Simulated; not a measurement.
**ZnGe⁺, doublet in def2-TZVPP: errors against UCCSDT(Q)**

Geometry: that of the ZnGe, singlet, kept fixed.

| atom | x (Å) | y (Å) | z (Å) |
| --- | --- | --- | --- |
| Zn | 0.0000 | 0.0000 | 0.0000 |
| Ge | 0.0000 | 0.0000 | 2.4246 |

Basis def2-TZVPP. Only valence electrons are correlated (noble-gas cores and the filled d shells of p-block atoms frozen), which leaves 15 electrons in 89 orbitals. R marks a restricted (for open shells ROHF) determinant, U an unrestricted one. Active spaces: valence = (15e, 10o) chosen from the atoms' valence shells. No spin–orbit coupling is included, and no scalar relativity. The metal's outer-core shells are frozen, which leaves out core–valence correlation.

Full CI isn't at hand for all of this; UCCSDT(Q) serves as the reference, and is uncertain by about the last step of the cluster series. The frozen core follows each run's orbitals, which can shift R against U totals by a few meV for light atoms and by up to 0.1 eV past Ca.

Unrestricted rows (U) aren't spin-pure: their determinants' ⟨S²⟩ exceeds S(S+1) by up to 0.26, so they mix in states of higher spin.

* UHF ⟨S²⟩: 1.011
* T1 diagnostic (RCCSD): 0.0216
* largest doubles amplitude (RCCSD): 0.136
* T1 diagnostic (UCCSD): 0.0456

| level | E − E(RHF) (eV) |
| --- | --- |
| UHF | -0.1493 |
| UMP2 | -14.6357 |
| UCCSD | -14.0002 |
| UCCSD(T) | -14.4624 |

(1) Estimate how far UCCSDT(Q) in def2-TZVPP lies from UCCSD(T). The table doesn't fix it; the size of (T) and the diagnostics are the guide.

(1) UCCSDT(Q) in def2-TZVPP lies 0.8 kJ/mol below UCCSD(T), which is 2 % of the (T) step (-44.6 kJ/mol). T1 is raised, a doubles amplitude is large, the determinant isn't spin-pure, but (T) still catches most of what CCSD lacks.

The other levels:

```json
{"level": "UCCSDT", "E − E(UCCSDT(Q)) (kJ/mol)": "0.5", "share of correlation (%)": "99.96", "wall time": "–"}
```

The correlation energy at UCCSDT(Q), counted from RHF, is -14.470 eV. That run took 69 s on 2 threads of AMD EPYC 7R13 with a shared H100 80 GB, shared host.

Run but not shown, since their state or frozen core can't be matched to the reference's or they repeat it: RHF, RMP2, RCCSD, RCCSD(T), RCCSDT, RCCSDT(Q), CASSCF (valence space), NEVPT2 (valence space).

Times hold each run's SCF and search for its determinant on a shared host, so for small cases they say little of a method's own cost.

Natural occupations of CASSCF (valence space) about the gap: 2.000 2.000 1.972 1.888 1.000 0.098 0.042; effectively unpaired electrons, Σ n²(2−n)², 1.09.
